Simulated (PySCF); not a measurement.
Field gradients at the hydrogen positions

1-chloro-2-methylpropene, C4H7Cl.
Z-matrix (Å and degrees, PBE0-D3(BJ)/def2-SVP geometry), rows numbered from 1:
```
C 
C   1  1.4994
C   2  1.4947  1  116.63
C   2  1.3389  1  119.44  3   179.82
Cl  4  1.7305  2  124.64  1  -179.97
H   1  1.0987  2  112.29  3  -177.57
H   1  1.1033  2  110.62  3    61.48
H   1  1.1031  2  110.69  3   -56.52
H   3  1.0971  2  111.94  1  -174.99
H   3  1.1032  2  110.34  1    64.17
H   3  1.1025  2  110.54  1   -53.56
H   4  1.0921  2  122.51  1    -0.09
```

Level: PBE0/pcSseg-1 (PySCF, non-relativistic); Q(2H) = 0.00286 b; rigid geometry, the same for H and D, with no vibrational averaging.

Task: Rank these positions by the coupling χzz of a deuteron there, largest first.
A. H12 (vinylic hydrogen)
B. H6 (methyl hydrogen)
C. H7 (methyl hydrogen)

Result: A (203 kHz), B (198 kHz), C (193 kHz).

Task: Give the electric field gradient Vzz (the principal value of largest size), its asymmetry and the 2H coupling at each hydrogen.

Result: 
| atom | bonded to | bond length (Å) | Vzz (au) | η | χzz (kHz) |
| --- | --- | --- | --- | --- | --- |
| H6 | C1 | 1.099 | 0.2939 | 0.04 | 198 |
| H7 | C1 | 1.103 | 0.2866 | 0.03 | 193 |
| H8 | C1 | 1.103 | 0.2868 | 0.03 | 193 |
| H9 | C3 | 1.097 | 0.2912 | 0.04 | 196 |
| H10 | C3 | 1.103 | 0.2878 | 0.03 | 193 |
| H11 | C3 | 1.103 | 0.2884 | 0.03 | 194 |
| H12 | C4 | 1.092 | 0.3028 | 0.12 | 203 |

Task: A static deuteron (I = 1) shows a doublet split by (3/2)χ, (3/4)χ(1 + η) and (3/4)χ(1 − η) with the field along z, y and x of the gradient. What are these for H12?

Result: With |χ| = 203.5 kHz and η = 0.125: 305, 172 and 134 kHz, to first order and without motion.

Isolated species at its PBE0-D3(BJ)/def2-SVP geometry, gas phase. With so small a basis the couplings can be 20 % off.

The PBE0/pcSseg-1 NMR shielding run behind this (12 atoms in its input) needed 13 s (wall time) on one thread of Intel Xeon Platinum 8375C, with a peak memory of 0.66 GiB. The host was shared with other jobs.
